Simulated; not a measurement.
Input (PBE0/def2-QZVPP):
A basis named .json is the Basis Set Exchange file of that set.

Input:
```yaml
crystal:
  periodic: [false, false, false]
  atoms:
    - {symbol: N, position_ang: [-0.00000000, -0.00000000, -0.61062679]}
    - {symbol: O, position_ang: [0.00000000, 0.00000000, 0.53429844]}
basis:
  gaussian:
    orbitals: def2-QZVPP.json
hamiltonian:
  xc: {name: PBE0}
magnetization: {spin_polarized: true, initial_magnetization: 1}
```

Output:

```
Functional definition: PBE0
integrals: 0.01 GiB planned
349 factors; their error is unknown
mean field: 0.29 GiB planned
mean field evaluation 1: about -3531.7958 eV, gradient 1.4e1 eV
mean field evaluation 2: about -3531.8631 eV, gradient 1.3e1 eV
mean field evaluation 4: about -3532.3827 eV, gradient 8.4e-1 eV
mean field evaluation 8: about -3532.3896 eV, gradient 2.9e-2 eV
mean field evaluation 16: about -3532.3896 eV, gradient 5.0e-5 eV
mean field -3532.38964274 eV, -129.8129250311 hartree, gradient 5.0e-5 eV, S^2 0.753686; 0 other end points of the search recorded, 0 dependent functions left out
reference -3532.38965969 eV, -129.8129256538 hartree; 8, 7 occupied and 106, 107 virtual orbitals, 349 factors
Total energy: -3532.38965969 eV, -129.8129256538 hartree
```
